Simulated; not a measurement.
C2HO2, charge -1, quintet, at a GFN2-xTB geometry of the parent state (a higher spin typed on purpose: for a closed-shell molecule this is an excited state) (a gas-phase anion, which may not be bound at this level); the program with BLYP/6-311G**.

The program was given this input:
Input:
```yaml
crystal:
  periodic: [false, false, false]
  atoms:
    - {symbol: C, position_ang: [0.31713830, 0.54782505, -0.19540831]}
    - {symbol: C, position_ang: [-0.03599745, -0.70869134, 0.06198081]}
    - {symbol: O, position_ang: [0.81236598, 1.62949696, 0.08359265]}
    - {symbol: O, position_ang: [-1.13968581, -1.34581562, 0.02327185]}
    - {symbol: H, position_ang: [0.93171368, -1.30425298, -0.05435090]}
basis:
  gaussian:
    orbitals: 6-311G__.json
hamiltonian:
  xc: blyp
total_charge: -1
magnetization: {spin_polarized: false, initial_magnetization: 4}
```
The basis file holds 6-311G** in the JSON format of the Basis Set Exchange.

The log (banner, timings and long lists left out):

```
Functional definition: BLYP
658 factors; their error is unknown
mean field evaluation 1: about -6172.2158 eV, gradient 3.7e1 eV
mean field evaluation 2: about -6130.5573 eV, gradient 1.2e2 eV
mean field evaluation 4: about -6172.6409 eV, gradient 3.2e1 eV
mean field evaluation 8: about -6176.2588 eV, gradient 1.4e0 eV
mean field evaluation 16: about -6176.2278 eV, gradient 4.1e-2 eV
mean field evaluation 32: about -6175.2544 eV, gradient 9.9e0 eV
mean field evaluation 64: about -6154.4987 eV, gradient 5.2e1 eV
mean field evaluation 96: about -6176.0645 eV, gradient 6.6e0 eV
mean field -6176.22776378 eV, -226.9721839215 hartree, gradient 2.8e-5 eV, S^2 6.000000; 8 other end points of the search recorded, 0 dependent functions left out
reference -6176.22799641 eV, -226.9721924705 hartree; 17, 13 occupied and 61, 65 virtual orbitals, 658 factors
Total energy: -6176.22799641 eV, -226.9721924705 hartree
```
